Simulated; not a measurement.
# Molecular dynamics of ClH4NSi

The input (input.yaml):

```yaml
crystal:
  periodic: [false, false, false]
  atoms:
    - { symbol: Si, position_ang: [-0.136043, 0.140001, 0.355586] }
    - { symbol: H, position_ang: [0.936463, -0.133058, 1.557435] }
    - { symbol: "N", position_ang: [1.734226, -0.049993, 0.415387] }
    - { symbol: H, position_ang: [2.325811, -0.674085, -0.144453] }
    - { symbol: H, position_ang: [2.245627, 0.794533, 0.669215] }
    - { symbol: Cl, position_ang: [-0.654194, 1.623899, -1.065631] }
    - { symbol: H, position_ang: [-0.465587, -1.154596, -0.33984] }
basis:
  gaussian: { orbitals: cc-pVDZ }
hamiltonian:
  xc: pbe0
  dispersion: d4
md:
  timestep: 0.5
  n_steps: 200
  ensemble: nve
  temperature: 300.0
  initial_velocities: maxwell_boltzmann
  seed: 9209
```

Launched with:

```bash
$ dft run input.yaml --threads 1 --pin off --max-ram 2048MiB --backend cpu --events-out ev --progress --plain --runs-dir out
```

It starts at the highest image of a converged band. Of that band: Neighbouring images differ by up to 1.7 eV, so the band resolves the path poorly. A vibrational analysis at the climbing image gives one clearly imaginary mode, 1510i cm⁻¹: a first-order saddle point.

Output, in part (step lines, the closing report, with atoms numbered from 0):

```
md step     0: t =     0.00 fs  T =   300.0 K  F+E_penalty+E_count = -21945.48427339 eV  E_kin = 0.193890 eV  conserved = -21945.29038340 eV  (25 SCF iters)
md step     1: t =     0.50 fs  T =   295.9 K  F+E_penalty+E_count = -21945.48160625 eV  E_kin = 0.191264 eV  conserved = -21945.29034219 eV  (27 SCF iters)
md step     2: t =     1.00 fs  T =   284.7 K  F+E_penalty+E_count = -21945.47422103 eV  E_kin = 0.183990 eV  conserved = -21945.29023144 eV  (27 SCF iters)
md step     3: t =     1.50 fs  T =   268.9 K  F+E_penalty+E_count = -21945.46386091 eV  E_kin = 0.173769 eV  conserved = -21945.29009198 eV  (27 SCF iters)
md step     4: t =     2.00 fs  T =   251.8 K  F+E_penalty+E_count = -21945.45273054 eV  E_kin = 0.162763 eV  conserved = -21945.28996718 eV  (24 SCF iters)
md step     5: t =     2.50 fs  T =   236.6 K  F+E_penalty+E_count = -21945.44280759 eV  E_kin = 0.152917 eV  conserved = -21945.28989069 eV  (23 SCF iters)
md step     6: t =     3.00 fs  T =   225.0 K  F+E_penalty+E_count = -21945.43530458 eV  E_kin = 0.145426 eV  conserved = -21945.28987899 eV  (23 SCF iters)
md step     7: t =     3.50 fs  T =   217.4 K  F+E_penalty+E_count = -21945.43040464 eV  E_kin = 0.140476 eV  conserved = -21945.28992875 eV  (23 SCF iters)
[... lines left out ...]
Total energy: -21946.70249369 eV, -806.5264406337 hartree
Atom 0 at    -0.108796     0.126384     0.376604 Å, force     2.965283     1.255037     2.105288 eV/Å
Atom 1 at    -0.854001     1.047173     1.466283 Å, force     0.826760    -1.534549    -0.550540 eV/Å
Atom 2 at     1.778563     0.052270     0.346612 Å, force    -3.570529     1.986367     0.350916 eV/Å
Atom 3 at     2.048545     0.722187    -0.383676 Å, force     0.850113    -0.934263     0.148229 eV/Å
Atom 4 at     1.971653    -0.935921     0.313542 Å, force     0.758802    -0.046275    -0.860789 eV/Å
Atom 5 at    -0.640829     1.576220    -1.064405 Å, force    -0.088185    -0.771708    -0.728411 eV/Å
Atom 6 at     0.030827    -1.365480     0.673183 Å, force    -1.742244     0.045391    -0.464692 eV/Å
Dipole moment:     0.038087    -0.340658    -0.071659 e Å
```

The steps, from the saved trajectory:

```csv
time (fs),T (K),potential energy less start (eV),conserved less start (meV/atom)
0.0,300,0.000,0.00
3.0,225,0.049,0.07
6.0,185,0.075,0.05
9.0,218,0.053,0.05
12.0,368,-0.043,0.14
15.0,976,-0.436,0.14
18.0,2306,-1.297,-0.01
21.0,3607,-2.140,-0.33
24.0,3619,-2.147,-0.28
27.0,2774,-1.599,-0.05
30.0,2079,-1.150,0.01
33.0,1868,-1.015,-0.15
36.0,1428,-0.730,-0.19
39.0,1293,-0.641,0.15
42.0,2312,-1.303,-0.39
45.0,2224,-1.244,-0.07
48.0,2199,-1.227,0.00
51.0,2800,-1.616,-0.08
54.0,3404,-2.008,-0.35
57.0,2781,-1.603,-0.03
60.0,2102,-1.164,0.03
63.0,1823,-0.985,-0.09
66.0,1398,-0.709,0.02
69.0,1373,-0.693,0.03
72.0,1785,-0.960,-0.03
75.0,2367,-1.336,-0.05
78.0,2938,-1.706,-0.11
81.0,3259,-1.913,-0.10
84.0,3466,-2.047,-0.20
87.0,3158,-1.849,-0.30
90.0,2075,-1.147,0.04
93.0,1493,-0.772,-0.12
96.0,1120,-0.529,0.11
99.0,1751,-0.937,0.02
```

The run went to its last step. The conserved energy stayed within 0.42 meV per atom of its start (net change -0.067 meV per atom), so the integration is sound. The kinetic energy rose, since the run started high on the potential surface and went downhill. A run of 0.1 ps of so small a system gives no equilibrium averages. The orbitals stay closed-shell, which can raise the energy where a bond breaks towards radicals; this wasn't checked here.

Between its relaxed ends the band would form H2–N3 and break Si1–H2. These pairs go: H2–N3 1.40 → 3.03 Å, Si1–H2 1.63 → 1.61 Å. In the last frame they stand as before the step (other bonds may differ from the relaxed reactants and products). It ends as one piece, ClH4NSi. Pairs count as bonded within 1.25 times the sum of covalent radii (0.12 Å more for H–H).

Last frame:

```xyz
7
Properties=species:S:1:pos:R:3
Si -0.109 0.126 0.377
H -0.854 1.047 1.466
N 1.779 0.052 0.347
H 2.049 0.722 -0.384
H 1.972 -0.936 0.314
Cl -0.641 1.576 -1.064
H 0.031 -1.365 0.673
```

Run time: 8.4 min on 1 thread of Arm Neoverse V1, on a shared host, peak memory 0.13 GiB.
